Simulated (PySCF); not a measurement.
# BH3F− (SMILES [H][B-]([H])([H])F) at CCSDT(Q)/STO-6G

Aim: the energy change on altering one bond length of BH3F− at CCSDT(Q)/STO-6G, from 2 runs. Input form: a Python script.

Program for the calculation: PySCF 2.14.0.

8 further runs of the same task are left out: 8 set aside as unsound or not needed.

### 1 Starting point

BH3F− has 5 atoms, charge -1, and is taken as a singlet. SMILES: `[H][B-]([H])([H])F`. Geometry: relaxed at GFN2-xTB.

Bond lengths: B1–F2 1.447 Å, B1–H3 1.227 Å, B1–H4 1.228 Å, B1–H5 1.226 Å. Angles: F2–B1–H3 108.4°, F2–B1–H4 108.4°, F2–B1–H5 108.4°, H3–B1–H4 110.5°, H3–B1–H5 110.6°, H4–B1–H5 110.5°.

### 2 A single-point energy at CCSDT(Q)/STO-6G

Input file run.py:

```python
# [BFH3]-
from pyscf import gto, cc

molecule = gto.Mole()
molecule.atom = '''
B   -0.000350   0.000360  -0.057130
F    0.012500  -0.020940   1.389230
H    1.160070   0.011720  -0.454270
H   -0.590550   1.012650  -0.424140
H   -0.581670  -1.003790  -0.453700
'''
molecule.basis = 'sto-6g'
molecule.spin = 0
molecule.charge = -1
molecule.max_memory = 1860
molecule.verbose = 3
molecule.build()

calc0 = molecule.RHF()
calc0.conv_tol = 1e-10
calc0.kernel()
if not calc0.converged:
    calc0 = calc0.newton().run(calc0.mo_coeff, calc0.mo_occ)

mycc = cc.CCSDT(calc0, frozen=2)
mycc.kernel()
e_bracket, e_q = mycc.ccsdt_q()
energy = mycc.e_tot + e_q
print('E(%s) = %.9f' % ('CCSDT(Q)', energy))
```

On the command line:

```sh
$ OMP_NUM_THREADS=1 python run.py
```

Log:

```text
converged SCF energy = -125.235999913
_make_eris_incore_RCCSDT

WARN: A large `blksize` is being used, which may cause large memory consumption
      for storing contraction intermediates. If memory is sufficient, consider using
      `pyscf.cc.rccsdt_highm.RCCSDT` instead.

RCCSDT converged
E(RCCSDT) = -125.3122695681065   E_corr = -0.07626965510671795
E_corr(same-spin) = -0.00387425112355717
E_corr(oppo-spin) = -0.0723954039831608
_make_eris_incore_RCCSDT
E(CCSDT(Q)) = -125.312247085
```

Run time: 2.3 s. Hardware: 1 thread of Arm Neoverse N1, shared host; peak memory 0.12 GiB.

### 3 The distorted shape

Input file input.xyz:

```xyz
5
BFH3
B     -0.002920     0.004620    -0.346413
F      0.012500    -0.020940     1.389230
H      1.157500     0.015980    -0.743553
H     -0.593120     1.016910    -0.713423
H     -0.584240    -0.999530    -0.742983
```

Input file calc.py:

```python
from pyscf import gto, scf, cc

mol = gto.Mole()
mol.atom = 'input.xyz'
mol.verbose = 4
mol.basis = 'sto-6g'
mol.charge = -1
mol.max_memory = 1860
mol.build()

mf = scf.RHF(mol)
mf.conv_tol = 1e-10
mf.kernel()
if not mf.converged:
    mf = mf.newton().run(mf.mo_coeff, mf.mo_occ)

mycc = cc.CCSDT(mf, frozen=2)
mycc.kernel()
e_bracket, e_q = mycc.ccsdt_q()
energy = mycc.e_tot + e_q
print('E(%s) = %.9f' % ('CCSDT(Q)', energy))
```

On the command line:

```sh
$ OMP_NUM_THREADS=1 python calc.py
```

Log:

```text
PySCF version 2.14.0

[INPUT] num. atoms = 5
[INPUT] num. electrons = 18
[INPUT] charge = -1
[INPUT] spin (= nelec alpha-beta = 2S) = 0
[INPUT] symmetry False subgroup None
[INPUT] Mole.unit = angstrom
[INPUT] Symbol           X                Y                Z      unit          X                Y                Z       unit  Magmom
[INPUT]  1 B     -0.002920000000   0.004620000000  -0.346413000000 AA   -0.005518000284   0.008730534695  -0.654625695989 Bohr   0.0
[INPUT]  2 F      0.012500000000  -0.020940000000   1.389230000000 AA    0.023621576557  -0.039570865048   2.625264224030 Bohr   0.0
[INPUT]  3 H      1.157500000000   0.015980000000  -0.743553000000 AA    2.187357989184   0.030197823471  -1.405111529099 Bohr   0.0
[INPUT]  4 H     -0.593120000000   1.016910000000  -0.713423000000 AA   -1.120834359002   1.921681393331  -1.348174080966 Bohr   0.0
[INPUT]  5 H     -0.584240000000  -0.999530000000  -0.742983000000 AA   -1.104053591016  -1.888837953287  -1.404034385208 Bohr   0.0

nuclear repulsion = 26.8761681580098
number of shells = 9
number of NR pGTOs = 78
number of NR cGTOs = 13
basis = sto-6g
ecp = {}

******** <class 'pyscf.scf.hf.RHF'> ********
method = RHF
initial guess = minao
damping factor = 0
level_shift factor = 0
DIIS = <class 'pyscf.scf.diis.CDIIS'>
diis_start_cycle = 1
diis_space = 8
diis_damp = 0
SCF conv_tol = 1e-10
SCF conv_tol_grad = None
SCF max_cycles = 50
direct_scf = True
direct_scf_tol = 1e-13
Set gradient conv threshold to 1e-05
Initial guess from minao.
init E= -124.706963350042
  HOMO = -0.321537684257522  LUMO = 0.236084277378949  gap/eV = 15.17367
cycle= 1 E= -125.107624312221  delta_E= -0.401  |g|= 0.337  |ddm|= 2.03
  HOMO = 0.118003687206898  LUMO = 0.791272230062412  gap/eV = 18.32057
cycle= 2 E= -125.182494765526  delta_E= -0.0749  |g|= 0.0752  |ddm|= 0.676
  HOMO = -0.0459969086116605  LUMO = 0.791372662564313  gap/eV = 22.78599
cycle= 3 E= -125.185298979615  delta_E= -0.0028  |g|= 0.0167  |ddm|= 0.13
  HOMO = -0.0517213180613028  LUMO = 0.781871542236414  gap/eV = 22.68322
cycle= 4 E= -125.185486669106  delta_E= -0.000188  |g|= 0.00278  |ddm|= 0.0378
  HOMO = -0.0514093111185252  LUMO = 0.783141249995212  gap/eV = 22.70928
cycle= 5 E= -125.18549100869  delta_E= -4.34e-06  |g|= 0.000214  |ddm|= 0.00686
  HOMO = -0.0516567176536533  LUMO = 0.783195413713554  gap/eV = 22.71748
cycle= 6 E= -125.185491038167  delta_E= -2.95e-08  |g|= 1.69e-05  |ddm|= 0.000506
  HOMO = -0.0516525411741789  LUMO = 0.783162395669352  gap/eV = 22.71647
cycle= 7 E= -125.18549103831  delta_E= -1.43e-10  |g|= 1.13e-06  |ddm|= 3.14e-05
  HOMO = -0.0516539267616817  LUMO = 0.783164218097029  gap/eV = 22.71656
cycle= 8 E= -125.18549103831  delta_E= -6.25e-13  |g|= 1.28e-07  |ddm|= 1.89e-06
  HOMO = -0.0516538867563477  LUMO = 0.783164181214629  gap/eV = 22.71656
Extra cycle  E= -125.185491038311  delta_E= -1.42e-13  |g|= 2.91e-08  |ddm|= 1.69e-07
converged SCF energy = -125.185491038311

******** <class 'pyscf.cc.rccsdt.RCCSDT'> ********
RCCSDT nocc = 7, nmo = 11
Allocating only the i<=j<=k part of the T3 amplitude in memory
frozen orbitals 2
max_cycle = 50
conv_tol = 1e-07
conv_tol_normt = 1e-06
diis with the T3 amplitude
diis_space = 6
diis_start_cycle = 0
diis_start_energy_diff = 1e+09
einsum_backend: numpy
_make_eris_incore_RCCSDT
blksize  7    blksize_oovv  4    blksize_oooo  4    blksize_vvvv  1

WARN: A large `blksize` is being used, which may cause large memory consumption
      for storing contraction intermediates. If memory is sufficient, consider using
      `pyscf.cc.rccsdt_highm.RCCSDT` instead.

Approximate memory usage estimate
    T3 memory                42.0 KB
    R3 memory                42.0 KB
    Symmetrized T3 memory    28.0 KB
    ERIs memory               114 KB
    T1-ERIs memory            114 KB
    Intermediates memory      114 KB
    Block workspace          88.0 KB
    T3 einsum buffer         88.0 KB
Total estimated memory        631 KB
Init t2, MP2 energy = -125.246776858380  E_corr(MP2) -0.061285820069
Init E_corr(RCCSDT) = -0.0612858200690916
cycle =  1  E_corr(RCCSDT) = -0.076976901132  dE = -1.569108106250e-02  norm(d tamps) = 5.73450633e-02
cycle =  2  E_corr(RCCSDT) = -0.084299423313  dE = -7.322522181655e-03  norm(d tamps) = 2.49237595e-02
cycle =  3  E_corr(RCCSDT) = -0.087868295911  dE = -3.568872597348e-03  norm(d tamps) = 1.13156377e-02
cycle =  4  E_corr(RCCSDT) = -0.089063821082  dE = -1.195525171710e-03  norm(d tamps) = 5.23324488e-03
cycle =  5  E_corr(RCCSDT) = -0.089060707677  dE =  3.113404969543e-06  norm(d tamps) = 1.02227202e-03
cycle =  6  E_corr(RCCSDT) = -0.089027606725  dE =  3.310095205820e-05  norm(d tamps) = 4.43466153e-04
cycle =  7  E_corr(RCCSDT) = -0.089027252831  dE =  3.538944330361e-07  norm(d tamps) = 9.51614360e-05
cycle =  8  E_corr(RCCSDT) = -0.089028454529  dE = -1.201698574954e-06  norm(d tamps) = 4.13593279e-05
cycle =  9  E_corr(RCCSDT) = -0.089029328863  dE = -8.743331527117e-07  norm(d tamps) = 1.83908101e-05
cycle = 10  E_corr(RCCSDT) = -0.089029572894  dE = -2.440310507001e-07  norm(d tamps) = 4.00896548e-06
cycle = 11  E_corr(RCCSDT) = -0.089029649336  dE = -7.644261254547e-08  norm(d tamps) = 1.28316436e-06
cycle = 12  E_corr(RCCSDT) = -0.089029724176  dE = -7.483930244967e-08  norm(d tamps) = 6.06554662e-07
RCCSDT converged
E(RCCSDT) = -125.2745207624861   E_corr = -0.08902972417554002
E_corr(same-spin) = -0.00240964565049494
E_corr(oppo-spin) = -0.0866200785250451
_make_eris_incore_RCCSDT
[Q] correction =  1.166670402798e-04    (Q) correction =  6.873940003472e-05
E(CCSDT(Q)) = -125.274452023
```

Wall time 2.2 s (1 thread of Arm Neoverse N1, shared host); peak memory 0.1 GiB.

### 4 Results

Level: CCSDT(Q)/STO-6G, 2 core orbitals frozen.

| quantity | value |
| --- | --- |
| first shape: total energy | -125.31225 Eh |
| first shape: HOMO energy (Hartree–Fock orbitals) | -1.05 eV |
| first shape: LUMO energy (Hartree–Fock orbitals) | 26.32 eV |
| first shape: HOMO–LUMO gap (to an unbound level, set by the basis) | 27.37 eV |
| first shape: correlation energy (2 core orbitals frozen) | -76.2 mEh |
| first shape: T1 diagnostic | 0.006 |
| distorted shape: total energy | -125.27445 Eh |
| distorted shape: HOMO energy (Hartree–Fock orbitals) | -1.41 eV |
| distorted shape: LUMO energy (Hartree–Fock orbitals) | 21.31 eV |
| distorted shape: HOMO–LUMO gap (to an unbound level, set by the basis) | 22.72 eV |
| distorted shape: correlation energy (2 core orbitals frozen) | -89.0 mEh |
| distorted shape: T1 diagnostic | 0.011 |
| energy change with the B1–F2 bond stretched from 1.447 to 1.736 Å | 1.028 eV |

With the B1–F2 bond stretched from 1.447 to 1.736 Å the energy rises by 1.03 eV (24 kcal/mol). The first shape isn't relaxed at this level, so the change isn't measured from a minimum. The minimal basis adds a large error of its own. Mulliken charges (distorted shape) of the mean-field density run from -0.39 on F2 to +0.03 on B1.
